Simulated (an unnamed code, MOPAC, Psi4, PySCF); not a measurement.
Noncovalent pair: CH4O (SMILES CO) (first 6 atoms) with CH5N (SMILES CN); geometry from B3LYP-D3(BJ)/def2-TZVP.
(charge 0, multiplicity 1):
```xyz
13

C      0.737     0.277     0.262
O      0.502    -0.914     0.981
H     -0.194     0.767    -0.055
H      1.303     0.021    -0.635
H      1.327     1.005     0.836
H      0.008    -0.687     1.796
C      0.549     0.053     4.288
N     -0.663    -0.225     3.509
H      1.056     0.918     3.860
H      1.228    -0.796     4.202
H      0.368     0.249     5.350
H     -1.304     0.558     3.542
H     -1.156    -1.029     3.881
```

```json
[
 {"level": "AM1", "interaction energy (kcal/mol)": "0.15", "minus MP2/CBS(aug-cc-pVDZ, aug-cc-pVTZ) + ΔCCSD(T)/aug-cc-pVDZ": "7.75", "cost": "-"},
 {"level": "HF/3-21G (no counterpoise)", "interaction energy (kcal/mol)": "-11.22", "minus MP2/CBS(aug-cc-pVDZ, aug-cc-pVTZ) + ΔCCSD(T)/aug-cc-pVDZ": "-3.62", "cost": "-"},
 {"level": "HF/aug-cc-pVTZ", "interaction energy (kcal/mol)": "-4.30", "minus MP2/CBS(aug-cc-pVDZ, aug-cc-pVTZ) + ΔCCSD(T)/aug-cc-pVDZ": "3.30", "cost": "-"},
 {"level": "SVWN5/def2-TZVPPD", "interaction energy (kcal/mol)": "-11.74", "minus MP2/CBS(aug-cc-pVDZ, aug-cc-pVTZ) + ΔCCSD(T)/aug-cc-pVDZ": "-4.14", "cost": "×0.6"},
 {"level": "BLYP/def2-TZVPPD", "interaction energy (kcal/mol)": "-5.73", "minus MP2/CBS(aug-cc-pVDZ, aug-cc-pVTZ) + ΔCCSD(T)/aug-cc-pVDZ": "1.87", "cost": "×1"},
 {"level": "BLYP-D3(BJ)/def2-TZVPPD", "interaction energy (kcal/mol)": "-7.95", "minus MP2/CBS(aug-cc-pVDZ, aug-cc-pVTZ) + ΔCCSD(T)/aug-cc-pVDZ": "-0.35", "cost": "×1"},
 {"level": "BP86/6-31G* (no counterpoise)", "interaction energy (kcal/mol)": "-9.15", "minus MP2/CBS(aug-cc-pVDZ, aug-cc-pVTZ) + ΔCCSD(T)/aug-cc-pVDZ": "-1.55", "cost": "-"},
 {"level": "revPBE-D4/def2-TZVPPD", "interaction energy (kcal/mol)": "-8.01", "minus MP2/CBS(aug-cc-pVDZ, aug-cc-pVTZ) + ΔCCSD(T)/aug-cc-pVDZ": "-0.41", "cost": "×1"},
 {"level": "B3LYP/3-21G (no counterpoise)", "interaction energy (kcal/mol)": "-14.13", "minus MP2/CBS(aug-cc-pVDZ, aug-cc-pVTZ) + ΔCCSD(T)/aug-cc-pVDZ": "-6.53", "cost": "-"},
 {"level": "B3LYP/6-31G* (no counterpoise)", "interaction energy (kcal/mol)": "-9.23", "minus MP2/CBS(aug-cc-pVDZ, aug-cc-pVTZ) + ΔCCSD(T)/aug-cc-pVDZ": "-1.63", "cost": "-"},
 {"level": "B3LYP-D3(BJ)/def2-TZVPPD", "interaction energy (kcal/mol)": "-8.18", "minus MP2/CBS(aug-cc-pVDZ, aug-cc-pVTZ) + ΔCCSD(T)/aug-cc-pVDZ": "-0.58", "cost": "×1"},
 {"level": "PBE0-D4/def2-TZVPPD", "interaction energy (kcal/mol)": "-8.45", "minus MP2/CBS(aug-cc-pVDZ, aug-cc-pVTZ) + ΔCCSD(T)/aug-cc-pVDZ": "-0.85", "cost": "×1"},
 {"level": "BHLYP/def2-TZVPPD", "interaction energy (kcal/mol)": "-6.73", "minus MP2/CBS(aug-cc-pVDZ, aug-cc-pVTZ) + ΔCCSD(T)/aug-cc-pVDZ": "0.87", "cost": "×1"},
 {"level": "BHLYP-D3(BJ)/def2-TZVPPD", "interaction energy (kcal/mol)": "-8.13", "minus MP2/CBS(aug-cc-pVDZ, aug-cc-pVTZ) + ΔCCSD(T)/aug-cc-pVDZ": "-0.53", "cost": "×1"},
 {"level": "MP2/6-31G* (no counterpoise)", "interaction energy (kcal/mol)": "-9.85", "minus MP2/CBS(aug-cc-pVDZ, aug-cc-pVTZ) + ΔCCSD(T)/aug-cc-pVDZ": "-2.25", "cost": "-"},
 {"level": "SCS-MP2/aug-cc-pVDZ", "interaction energy (kcal/mol)": "-6.07", "minus MP2/CBS(aug-cc-pVDZ, aug-cc-pVTZ) + ΔCCSD(T)/aug-cc-pVDZ": "1.53", "cost": "-"},
 {"level": "CCSD/aug-cc-pVDZ", "interaction energy (kcal/mol)": "-6.32", "minus MP2/CBS(aug-cc-pVDZ, aug-cc-pVTZ) + ΔCCSD(T)/aug-cc-pVDZ": "1.28", "cost": "-"},
 {"level": "CCSD(T)/aug-cc-pVDZ", "interaction energy (kcal/mol)": "-6.80", "minus MP2/CBS(aug-cc-pVDZ, aug-cc-pVTZ) + ΔCCSD(T)/aug-cc-pVDZ": "0.80", "cost": "×20"},
 {"level": "MP2/CBS(aug-cc-pVDZ, aug-cc-pVTZ) + ΔCCSD(T)/aug-cc-pVDZ", "interaction energy (kcal/mol)": "-7.60", "minus MP2/CBS(aug-cc-pVDZ, aug-cc-pVTZ) + ΔCCSD(T)/aug-cc-pVDZ": "0.00", "cost": "×20"},
 {"level": "SAPT0/jun-cc-pV(D+d)Z", "interaction energy (kcal/mol)": "-7.61", "minus MP2/CBS(aug-cc-pVDZ, aug-cc-pVTZ) + ΔCCSD(T)/aug-cc-pVDZ": "-0.01", "cost": "-"}
]
```

 The comparison column counts from a level with limits of its own.

The rows run from -14.13 (B3LYP/3-21G (no counterpoise)) to 0.15 kcal/mol (AM1). The dispersion term adds -2.22 in BLYP-D3(BJ), -1.40 in BHLYP-D3(BJ). The 3 functionals in def2-TZVPPD without D3 or D4 span 6.01, from SVWN5 to BLYP.

Counterpoise-corrected where a basis set is named; no monomer relaxation. Rows marked so take none.

Frozen-core correlation. CBS: X⁻³ extrapolation of the correlation energy, Hartree–Fock from the larger set. Rows in 3-21G, 6-31G* carry no dispersion term and start afresh at each structure (6-31G* with six Cartesian d functions). MP2/6-31G* freezes PySCF's default core. The state that AM1 reach isn't checked.

Codes used: the unnamed code with Gaussian orbitals; MOPAC for AM1 (differences of heats of formation); Psi4 for SAPT; PySCF for 3-21G rows, 6-31G* rows, the dispersion terms. Each number belongs to the level named beside it.

Costs are rough ratios of core time to PBE/def2-TZVPPD (about 12 s over the structures, on one shared machine); a dash marks a level with no comparable run of its own.
